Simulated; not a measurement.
Rock-salt TiN was calculated with revPBE (PAW).

Numerical settings: plane-wave cutoff 520 eV, 16×16×16 k mesh, Fermi–Dirac smearing 0.1 eV, perturbation theory, no spin polarisation, scalar-relativistic PAW data made under PBE.

Cell (relaxed at this level):

TiN is taken in the cubic space group Fm-3m (No. 225), the rock salt structure, Pearson symbol cF8. Lattice parameters: a = 4.267 Å, b = 4.267 Å, c = 4.267 Å, α = 90.00°, β = 90.00°, γ = 90.00°. Ti on 4a has 6 N at 2.133 Å (octahedral). N on 4b sees 6 Ti at 2.133 Å (octahedral). (Neighbours: up to the widest gap in distance over summed covalent radii, below 1.35, at either atom; cation-cation and far metal-metal contacts left out.)
(The calculation used a cell of 2 atoms; values per cell refer to that cell.)

Task: Estimate the TO(Γ) frequency that the calculation returns.

Result: 
- TO(Γ) frequency: 491 cm⁻¹

The result took roughly 16 core-minutes.
